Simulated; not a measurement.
# Nudged elastic band run: C3H4F2

The input (input.yaml):

```yaml
crystal:
  periodic: [false, false, false]
  atoms:
    - { symbol: C, position_ang: [-0.087454, -0.90794, -0.708667] }
    - { symbol: C, position_ang: [0.461835, 0.200591, 0.116103] }
    - { symbol: F, position_ang: [1.78537, 0.305858, 0.069846] }
    - { symbol: C, position_ang: [-0.191081, 1.06235, 0.863515] }
    - { symbol: F, position_ang: [-1.510626, 1.020864, 0.963371] }
    - { symbol: H, position_ang: [-1.170664, -0.943835, -0.630254] }
    - { symbol: H, position_ang: [0.32823, -1.860499, -0.37572] }
    - { symbol: H, position_ang: [0.192319, -0.767289, -1.754089] }
    - { symbol: H, position_ang: [0.28057, 1.843601, 1.438796] }
basis:
  gaussian: { orbitals: def2-SVP }
hamiltonian:
  xc: hf
neb:
  order_check: false
  images: 5
  f_tol: 0.03
  max_iterations: 60
  final_atoms:
    - { symbol: C, position_ang: [-0.08734099, -0.9081008, -0.70869158] }
    - { symbol: C, position_ang: [0.46145265, 0.20045873, 0.11635726] }
    - { symbol: F, position_ang: [1.78478733, 0.30642946, 0.0695654] }
    - { symbol: C, position_ang: [-0.19131517, 1.06185929, 0.86429716] }
    - { symbol: F, position_ang: [-1.51088054, 1.02152695, 0.96298397] }
    - { symbol: H, position_ang: [0.19441699, -0.76824845, -1.75368258] }
    - { symbol: H, position_ang: [0.32673634, -1.86088079, -0.37444366] }
    - { symbol: H, position_ang: [-1.17063496, -0.94271491, -0.63212253] }
    - { symbol: H, position_ang: [0.28127735, 1.84337153, 1.43863755] }
  initial_path:
    images:
      - { positions_ang: [[-0.087454, -0.90794, -0.708667], [0.461835, 0.200591, 0.116103], [1.78537, 0.305858, 0.069846], [-0.191081, 1.06235, 0.863515], [-1.510626, 1.020864, 0.963371], [-1.170664, -0.943835, -0.630254], [0.32823, -1.860499, -0.37572], [0.192319, -0.767289, -1.754089], [0.28057, 1.843601, 1.438796]] }
      - { positions_ang: [[-0.06968867, -0.98170052, -0.69594728], [0.48072425, 0.15538191, 0.09020587], [1.80263471, 0.26693073, 0.05175431], [-0.16215538, 1.0415593, 0.80755759], [-1.51358818, 0.99910462, 0.89321696], [-1.17188801, -0.98858526, -0.62793699], [0.32518086, -1.91445951, -0.33899252], [0.13204355, -0.47183696, -1.58044855], [0.26523587, 1.84730668, 1.38349162]] }
      - { positions_ang: [[-0.05192334, -1.05546104, -0.68322756], [0.4996135, 0.11017283, 0.06430874], [1.81989942, 0.22800347, 0.03366261], [-0.13322975, 1.0207686, 0.75160017], [-1.51655037, 0.97734524, 0.82306292], [-1.17311202, -1.03333551, -0.62561997], [0.32213171, -1.96842002, -0.30226504], [0.0717681, -0.17638493, -1.40680811], [0.24990174, 1.85101236, 1.32818723]] }
      - { positions_ang: [[-0.03415802, -1.12922155, -0.67050783], [0.51850276, 0.06496374, 0.03841161], [1.83716413, 0.1890762, 0.01557092], [-0.10430413, 0.99997789, 0.69564276], [-1.51951255, 0.95558587, 0.75290888], [-1.17433603, -1.07808577, -0.62330296], [0.31908257, -2.02238053, -0.26553757], [0.01149266, 0.11906711, -1.23316766], [0.23456761, 1.85471804, 1.27288285]] }
      - { positions_ang: [[-0.05188568, -1.05551464, -0.68323575], [0.49948605, 0.11012874, 0.06439349], [1.81970519, 0.22819395, 0.03356908], [-0.13330781, 1.02060502, 0.7518609], [-1.51663521, 0.97756623, 0.82293391], [-0.71808502, -0.97480666, -1.00009616], [0.32163383, -1.96854728, -0.3018396], [-0.38254988, -0.23486023, -1.03281929], [0.25013753, 1.85093587, 1.32813442]] }
      - { positions_ang: [[-0.06961333, -0.98180772, -0.69596367], [0.48046935, 0.15529374, 0.09037537], [1.80224626, 0.2673117, 0.05156724], [-0.16231149, 1.04123216, 0.80807903], [-1.51375787, 0.99954659, 0.89295894], [-0.26183401, -0.87152756, -1.37688937], [0.32418508, -1.91471404, -0.33814163], [-0.77659242, -0.58878757, -0.83247091], [0.26570744, 1.8471537, 1.38338598]] }
      - { positions_ang: [[-0.08734099, -0.9081008, -0.70869158], [0.46145265, 0.20045873, 0.11635726], [1.78478733, 0.30642946, 0.0695654], [-0.19131517, 1.06185929, 0.86429716], [-1.51088054, 1.02152695, 0.96298397], [0.19441699, -0.76824845, -1.75368258], [0.32673634, -1.86088079, -0.37444366], [-1.17063496, -0.94271491, -0.63212253], [0.28127735, 1.84337153, 1.43863755]] }
```

Run as:

```bash
$ dft run input.yaml --threads 1 --pin off --max-ram 2048MiB --backend cpu --events-out ev --progress --plain --runs-dir out
```

Output, in part (warnings, iteration lines, the closing report on the highest movable image, with atoms numbered from 0):

```
NEB end point (image 0): max|allowed force component| = 1.674e-2 eV/Å (the criterion of neb.relax_end_points is 1.000e-2)
NEB end point (image 6): max|allowed force component| = 5.216e-3 eV/Å (the criterion of neb.relax_end_points is 1.000e-2)
NEB iter   1: max|band force component| = 4.353e1 eV/Å  barrier→ = 12.0349 eV  barrier← = 12.0349 eV  Δτ_max = 0.1942 Å  (244 SCF iters)
NEB iter   2: max|band force component| = 4.843e0 eV/Å  barrier→ = 7.0852 eV  barrier← = 7.0853 eV  Δτ_max = 0.1956 Å  (170 SCF iters)
NEB iter   3: max|band force component| = 3.387e0 eV/Å  barrier→ = 6.7516 eV  barrier← = 6.7516 eV  Δτ_max = 0.2000 Å  (164 SCF iters)
NEB iter   4: max|band force component| = 3.071e0 eV/Å  barrier→ = 6.1364 eV  barrier← = 6.1364 eV  Δτ_max = 0.2000 Å  (175 SCF iters)
NEB iter   5: max|band force component| = 3.594e0 eV/Å  barrier→ = 5.5448 eV  barrier← = 5.5448 eV  Δτ_max = 0.1013 Å  (165 SCF iters)
NEB iter   6: max|band force component| = 3.119e0 eV/Å  barrier→ = 5.8851 eV  barrier← = 5.8851 eV  Δτ_max = 0.1037 Å  (170 SCF iters)
NEB iter   7: max|band force component| = 2.295e0 eV/Å  barrier→ = 5.8156 eV  barrier← = 5.8156 eV  Δτ_max = 0.0782 Å  (170 SCF iters)
NEB iter   8: max|band force component| = 2.074e0 eV/Å  barrier→ = 5.7274 eV  barrier← = 5.7274 eV  Δτ_max = 0.0678 Å  (169 SCF iters)
NEB iter   9: max|band force component| = 6.117e-1 eV/Å  barrier→ = 5.4308 eV  barrier← = 5.4308 eV  Δτ_max = 0.0888 Å  (167 SCF iters)
NEB iter  10: max|band force component| = 6.084e-1 eV/Å  barrier→ = 5.1164 eV  barrier← = 5.1165 eV  Δτ_max = 0.0781 Å  (171 SCF iters)
NEB iter  11: max|band force component| = 7.992e-1 eV/Å  barrier→ = 5.2026 eV  barrier← = 5.2026 eV  Δτ_max = 0.0389 Å  (168 SCF iters)
NEB iter  12: max|band force component| = 2.439e0 eV/Å  barrier→ = 5.1897 eV  barrier← = 5.1897 eV  CI = image 4  Δτ_max = 0.0798 Å  (170 SCF iters)
NEB iter  13: max|band force component| = 1.686e0 eV/Å  barrier→ = 5.5515 eV  barrier← = 5.5515 eV  CI = image 4  Δτ_max = 0.0794 Å  (171 SCF iters)
NEB iter  14: max|band force component| = 7.337e-1 eV/Å  barrier→ = 5.8126 eV  barrier← = 5.8126 eV  CI = image 4  Δτ_max = 0.1068 Å  (170 SCF iters)
NEB iter  15: max|band force component| = 8.796e-1 eV/Å  barrier→ = 5.8138 eV  barrier← = 5.8139 eV  CI = image 4  Δτ_max = 0.0538 Å  (162 SCF iters)
NEB iter  16: max|band force component| = 9.198e-1 eV/Å  barrier→ = 5.7728 eV  barrier← = 5.7728 eV  CI = image 4  Δτ_max = 0.1075 Å  (169 SCF iters)
NEB iter  17: max|band force component| = 9.576e-1 eV/Å  barrier→ = 5.6855 eV  barrier← = 5.6855 eV  CI = image 4  Δτ_max = 0.1075 Å  (170 SCF iters)
NEB iter  18: max|band force component| = 8.447e-1 eV/Å  barrier→ = 5.6108 eV  barrier← = 5.6108 eV  CI = image 4  Δτ_max = 0.1459 Å  (171 SCF iters)
NEB iter  19: max|band force component| = 5.075e-1 eV/Å  barrier→ = 5.5434 eV  barrier← = 5.5434 eV  CI = image 4  Δτ_max = 0.1058 Å  (168 SCF iters)
NEB iter  20: max|band force component| = 3.496e-1 eV/Å  barrier→ = 5.5163 eV  barrier← = 5.5163 eV  CI = image 4  Δτ_max = 0.1984 Å  (170 SCF iters)
NEB iter  21: max|band force component| = 5.749e-1 eV/Å  barrier→ = 5.4788 eV  barrier← = 5.4788 eV  CI = image 4  Δτ_max = 0.0999 Å  (166 SCF iters)
NEB iter  22: max|band force component| = 6.170e-1 eV/Å  barrier→ = 5.4445 eV  barrier← = 5.4445 eV  CI = image 4  Δτ_max = 0.0500 Å  (168 SCF iters)
NEB iter  23: max|band force component| = 3.725e-1 eV/Å  barrier→ = 5.4345 eV  barrier← = 5.4345 eV  CI = image 4  Δτ_max = 0.0987 Å  (162 SCF iters)
NEB iter  24: max|band force component| = 3.751e-1 eV/Å  barrier→ = 5.4253 eV  barrier← = 5.4253 eV  CI = image 4  Δτ_max = 0.0990 Å  (169 SCF iters)
NEB iter  25: max|band force component| = 2.100e-1 eV/Å  barrier→ = 5.4245 eV  barrier← = 5.4245 eV  CI = image 4  Δτ_max = 0.1289 Å  (160 SCF iters)
NEB iter  26: max|band force component| = 2.216e-1 eV/Å  barrier→ = 5.4241 eV  barrier← = 5.4241 eV  CI = image 4  Δτ_max = 0.0273 Å  (156 SCF iters)
NEB iter  27: max|band force component| = 9.100e-2 eV/Å  barrier→ = 5.4238 eV  barrier← = 5.4238 eV  CI = image 4  Δτ_max = 0.0563 Å  (140 SCF iters)
NEB iter  28: max|band force component| = 4.115e-2 eV/Å  barrier→ = 5.4238 eV  barrier← = 5.4238 eV  CI = image 4  Δτ_max = 0.0243 Å  (139 SCF iters)
NEB iter  29: max|band force component| = 2.838e-2 eV/Å  barrier→ = 5.4238 eV  barrier← = 5.4238 eV  CI = image 4  Δτ_max = 0.0000 Å  (314 SCF iters)
Total energy: -8553.25642186 eV, -314.3263758978 hartree
Atom 0 at     0.087446    -1.194813    -0.322985 Å, force    -0.024463     0.009046    -0.004952 eV/Å
Atom 1 at     0.569821     0.044573     0.311504 Å, force     0.023095     0.005878    -0.005377 eV/Å
Atom 2 at     1.858656    -0.035693     0.578848 Å, force    -0.004977    -0.002901     0.003403 eV/Å
Atom 3 at    -0.079805     1.127206     0.694594 Å, force    -0.013867    -0.002106    -0.000780 eV/Å
Atom 4 at    -1.389590     1.207815     0.395612 Å, force     0.002056    -0.002633     0.001219 eV/Å
Atom 5 at    -0.897392    -1.165150    -1.126528 Å, force     0.009523    -0.001729     0.016019 eV/Å
Atom 6 at     0.668486    -1.391239    -1.228530 Å, force    -0.000845     0.000227    -0.002688 eV/Å
Atom 7 at    -1.054682    -0.603291    -0.554941 Å, force     0.006787    -0.004463    -0.007580 eV/Å
Atom 8 at     0.325560     1.964294     1.235327 Å, force     0.002690    -0.001319     0.000737 eV/Å
Dipole moment:    -0.224758     0.142224    -0.484300 e Å
```

The forces met the threshold. Neighbouring images differ by up to 5.3 eV, so the band resolves the path poorly. A vibrational analysis at the climbing image gives one clearly imaginary mode, 1442i cm⁻¹: a first-order saddle point.

Final band:

```json
{"image": "0", "path coordinate (Å)": "0.00", "energy (eV)": "0.00"}
{"image": "1", "path coordinate (Å)": "0.93", "energy (eV)": "0.06"}
{"image": "2", "path coordinate (Å)": "1.87", "energy (eV)": "0.08"}
{"image": "3", "path coordinate (Å)": "2.80", "energy (eV)": "1.72"}
{"image": "4", "path coordinate (Å)": "3.73", "energy (eV)": "5.42"}
{"image": "5", "path coordinate (Å)": "5.18", "energy (eV)": "0.09"}
{"image": "6", "path coordinate (Å)": "6.63", "energy (eV)": "0.00"}
```

Time of the run: 3.3 min on 1 thread of Intel(R) Xeon(R) Platinum 8488C (Sapphire Rapids), on a shared host, peak memory 0.19 GiB.
